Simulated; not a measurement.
For In (model structure, started from the lonsdaleite type but relaxed to flat honeycomb layers stacked directly above each other, P6/mmm, No. 191; a and c are those of the primitive cell with 2 atoms), PBEsol (PAW) gives:

* **equilibrium lattice constant a**: 4.990 Å
* **lattice parameter c**: 3.046 Å

**Question.** What does PBE-D3(BJ) (plane waves, PAW) give for the same quantities?

**Answer.** 
- lattice constant a: 5.032 Å (increases by 0.8 %)
- lattice parameter c: 3.079 Å (rises by 1.1 %)

Changes are worked out from the printed values.

Unless a cell is named, each level is at its own relaxed cell (PBEsol 32.84, PBE-D3(BJ) 33.76 Å³/atom).

The program's density-functional and Hartree–Fock values are scalar-relativistic unless marked +SOC, with PAW data made under PBE.

A model structure was made by putting elements into a prototype or built by hand; it is no filed structure, need not be a known phase, and can be a saddle point held by its symmetry.
